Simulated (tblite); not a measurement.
Species: ethyl vinyl ether, C4H8O.
Atom-mapped SMILES: `[CH2:1]=[CH:2][O:3][CH2:4][CH3:5]` (hydrogens: H6, H7 on C1; H8 on C2; H9, H10 on C4; H11, H12, H13 on C5)

Computed with GFN2-xTB (tblite), gas phase: nudged elastic band of 9 images (0 to 8), spring 0.2 eV/Å², climbing image at the end, force threshold 0.05 eV/Å. The top image wasn't refined or checked by frequencies; at this threshold it can lie a kcal/mol or more above the true saddle point of the method.

The band describes a rotation about C4–O3 (sp3 carbon bound to oxygen, ether oxygen), followed by the dihedral C5–C4–O3–C2, from the optimised start (180°) to a second optimised geometry at -79°.

Problem. Give the energy profile along the converged band.

Solution. 
```
image  dihedral (°)  E (kJ/mol)  C4–O3 (Å)  C5···C2 (Å)  largest true force (eV/Å)
    0           180        0.00      1.415         3.65                       0.00
    1          -166        1.18      1.415         3.64                       0.03
    2          -153        3.98      1.416         3.61                       0.03
    3          -140        7.01      1.418         3.56                       0.04
    4          -126        8.68      1.418         3.50                       0.05
    5          -113        8.06      1.418         3.41                       0.05
    6          -100        5.38      1.417         3.31                       0.05
    7           -88        1.99      1.415         3.19                       0.04
    8           -79        0.11      1.415         3.14                       0.01
```

Barriers of this band. The top is image 4 at -126°: 8.7 kJ/mol in either direction, as the ends lie within 0.002 eV of each other. The central bond is 0.003 Å longer at the top than at the start.

Problem. What rate follows at 250 K for crossing this barrier forward?

Solution. Taking the electronic barrier for the free energy of activation (no zero-point or entropy terms, transmission 1), rate = (kT/h)·exp(−ΔE/kT) ≈ 8 × 10^10 s⁻¹, whose inverse is 1 × 10^-11 s. An error of 1 kcal/mol in the barrier changes this by a factor of 7, and the method and the loose band can each miss by that much or more.

Problem. How long is the path, and how are the images spaced?

Solution. Cartesian distances between aligned neighbours (all atoms, Å): 0.51, 0.50, 0.51, 0.53, 0.51, 0.54, 0.55, 0.51; the sum is 4.17 Å, and the top lies 49 % of the way along.

What follows is the cost of the whole band run. The run took 2.1 s on an x86-64 server with one thread, no GPU, shared host.
